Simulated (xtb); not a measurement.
H3Si (SMILES [SiH3]), doublet, geometry from GFN2-xTB. Base run: GFN1-xTB (xtb 6.7.1).

Here is a job for xtb.
```
$ xtb mol.xyz --gfn 1 --chrg 0 --uhf 1 --json

# file mol.xyz
4

Si     0.00172380     0.00046639     0.05606838
H     -0.01025152     1.41163100    -0.27334508
H      1.21691602    -0.70748096    -0.29344641
H     -1.23079768    -0.71067955    -0.21816587
```

The base run was repeated with changes; each row names its change, and settings that it needs were set with it.

```csv
change,ΔE vs base (eV),SCF cycles,dipole (D)
base,0.00,8,0.64
charge = 1; multiplicity = 3,16.52,10,-
charge = 1; multiplicity = 1,12.03,9,-
charge = 2; multiplicity = 2,35.46,8,-
charge = 0; multiplicity = 4,8.04,8,0.58
```

All states are at the same geometry, so the differences are vertical. In GFN-xTB differences between charges lack an empirical shift and aren't ionisation energies, and spin states lack spin polarisation.
